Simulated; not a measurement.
We consider chalcopyrite AgAlSe₂, described by PBEsol-D3(BJ) (plane waves, PAW).

Settings: plane-wave cutoff 520 eV, 8×8×8 k mesh, Fermi–Dirac smearing 0.01 eV, no spin polarisation, scalar-relativistic PAW data made under PBE.

Computed points:

```
V (Å³/atom)  E − E_lowest (meV/atom)
-----------  -----------------------
22.361                          8.42
22.827                          2.02
23.293                          0.00
23.759                          1.90
24.225                          7.31
```

Problem. Fit the third-order Birch–Murnaghan equation and give B0 and B′.

Solution. V0 = 23.292 Å³/atom, B0 = 67.4 GPa, B′ = 4.5 (fit to the energies at full precision).

Shape and atoms are relaxed at each volume.

Note: the bulk modulus comes from volumes at which shape and atoms were relaxed.

Static lattice: no zero-point or thermal effects.

The program is a first-principles code.
